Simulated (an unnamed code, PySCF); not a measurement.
System: C$_{4}$H$_{4}$N, charge 0, multiplicity 2. SMILES: C1=C[N]C=C1
Geometry from a B3LYP-D3(BJ)/def2-TZVP (unnamed code) optimisation:
```
C
C 1 1.3579
H 1 1.0780 2 128.39
H 2 1.0780 1 128.39 3 0.00
C 2 1.4569 4 126.29 1 -180.00
N 5 1.3417 2 112.23 4 -180.00
C 6 1.3417 5 104.91 2 0.00
H 7 1.0817 6 121.12 5 -180.00
H 5 1.0817 6 121.12 7 180.00
```
Charge 0, spin multiplicity 2.

Wanted: enthalpy of formation at 298 K, in kcal/mol. Set-up: spin-orbit terms left out; non-relativistic; open shells spin-unrestricted; dispersion terms only where a functional's name holds one. Ab initio and DFT rows: single points at B3LYP-D3(BJ) geometries (unnamed code), with unscaled harmonic terms from B3LYP/6-31G* at its own minima, enthalpies of formation by atomisation with measured atoms.

```tsv
species	coefficient	E at BP86/def2-SVP (PySCF), Eh	E at PBE0/def2-TZVPD (unnamed code), Eh	H(298 K) - E, kcal/mol
C1=C[N]C=C1	+1	-209.35493	-209.33956	45.84
C atom	-4	-37.80175	-37.80543	-
H atom	-4	-0.49913	-0.50104	-
N atom	-1	-54.52739	-54.54388	-
```

The atoms take no thermal term, since their enthalpies of formation at 0 K are used: the result is the sum of coefficient times E, plus the molecule's thermal term, plus number times (enthalpy of formation minus H(298) - H(0)) over the atoms. Measured values of the atoms (G2/97 table in ASE), kcal/mol:

```tsv
atom	number	enthalpy of formation of the gas at 0 K	H(298) - H(0) of the element's standard state
C	4	169.98	0.25
H	4	51.63	1.01
N	1	112.53	1.04
```

 1 Eh = 627.5095 kcal/mol.

Compute it at each level from the table.


- BP86/def2-SVP: the sum of coefficient times E is -1.62402 Eh, or -1019.09 kcal/mol; the thermal terms add 45.84; the atoms' measured terms add 992.89. Result: 19.6 kcal/mol.
- PBE0/def2-TZVPD: the sum of coefficient times E is -1.56980 Eh, or -985.06 kcal/mol; the thermal terms add 45.84; the atoms' measured terms add 992.89. Result: 53.7 kcal/mol.
